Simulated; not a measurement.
Molecule: cyclobutene, C4H6 (charge 0, singlet). 
Structure (B3LYP-D3(BJ)/def2-TZVP minimum search):
SMILES: C1=CCC1
```xyz
10

C     -0.0017    -0.6657     0.8139
C     -0.0072     0.6693     0.8108
C      0.0071    -0.7863    -0.6967
C      0.0006     0.7832    -0.7003
H     -0.0030    -1.4081     1.6015
H     -0.0146     1.4154     1.5951
H     -0.8760    -1.2487    -1.1428
H      0.8987    -1.2414    -1.1331
H      0.8885     1.2436    -1.1388
H     -0.8862     1.2362    -1.1485
```
Charge 0, spin multiplicity 1.

Basis-set convergence of Hartree-Fock and CCSD correlation energies (hartree) with the program. Correlated levels leave the core frozen unless marked. Spin-orbit coupling is left out. No relativistic terms.

```
basis    functions       E(HF)  E(corr, CCSD)
-------  ---------  ----------  -------------
cc-pVDZ          -  -154.91218       -0.58567
cc-pVTZ        204           ?              ?
```

### Question
Some entries are withheld; supply them.

### Answer

- cc-pVTZ, E(HF): -154.95335
- cc-pVTZ, E(corr, CCSD): -0.69238
